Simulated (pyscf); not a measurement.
[H₂C–Zr(Cl)(Cl)–Cl]• + H₂ → H₃C–Zr(Cl)(Cl)–Cl + H•, a hydrogen abstraction (doublet surface; H–H broken, C–H formed). PySCF, gas phase, ωB97X-D3(BJ)/def2-SVP geometries. Energies in kcal/mol from the separated reactants.

Small-basis levels: PySCF, no dispersion term, spherical d functions. Open shells are spin-unrestricted. 

Problem. In single points BP86/6-31G*+LANL2DZ puts the saddle at 8.9 kcal/mol and the reaction energy at +7.9 kcal/mol. Should these be trusted to within a few kcal/mol? Compare with ωB97M-D3(BJ)/def2-TZVP.

Solution. ωB97M-D3(BJ)/def2-TZVP gives ΔE‡ = 13.2 kcal/mol and ΔE = +4.0 kcal/mol. BP86/6-31G*+LANL2DZ lies 4.3 kcal/mol under it in the barrier and 4.0 kcal/mol over it in the reaction energy, so on this step it does not hold to within 3.0 kcal/mol. ωB97M-D3(BJ)/def2-TZVP has limits of its own. This is the saddle that the search found; another between the same sides may lie lower. The angle at the transferred H is 169°. Open-shell species with a d-block atom are single-reference here; other states, and whether the spin sits on metal or ligand, were not checked. In the def2 sets elements past Kr carry core potentials, without spin-orbit coupling.
